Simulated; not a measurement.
Input file for the program: R-r2SCAN/def2-TZVPPD on C2H2 (SMILES C#C) with ghost functions, monomers drawn apart or pushed together. Files ending in .json are basis or fitting sets from the Basis Set Exchange.

Input:
```yaml
crystal:
  periodic: [false, false, false]
  atoms:
    - {symbol: C, position_ang: [0.59922706, 0.01699189, -0.69717942]}
    - {symbol: C, position_ang: [-0.35211841, -0.06359447, 0.02537379]}
    - {symbol: H, position_ang: [1.43727515, 0.08577140, -1.34713562]}
    - {symbol: H, position_ang: [-1.18549028, -0.13471466, 0.68289286]}
basis:
  gaussian:
    orbitals: def2-TZVPPD.json
    ghost_atoms:
      - {symbol: F, position_ang: [-1.05936606, 0.17065237, 2.89245653]}
      - {symbol: C, position_ang: [0.26709551, 0.14311039, 3.22690268]}
      - {symbol: F, position_ang: [0.50402689, -0.99220218, 3.93820436]}
      - {symbol: H, position_ang: [0.47860509, 1.00612983, 3.85960508]}
      - {symbol: H, position_ang: [0.85335137, 0.11651002, 2.30810249]}
hamiltonian:
  xc: {name: r2SCAN}
scf: {lower_state_search: off}
```

The head of its log:

```
WARN dft: RAYON_NUM_THREADS=1 ignored (pool sized by the plan → 1); use --threads N
Functional definition: r2SCAN
these checks for a lower state are left out or cut short: stability, starts, cluster_reference, orbital_swaps, neighbouring_geometries, increment
integrals: 0.15 GiB planned
1110 factors; their error is unknown
mean field: 1.23 GiB planned
mean field evaluation 1: about -2098.6151 eV, gradient 4.6e1 eV
mean field evaluation 2: about -2097.0231 eV, gradient 5.1e1 eV
```

**Question.** Predict the final total energy.

**Answer.** -77.3073 hartree.
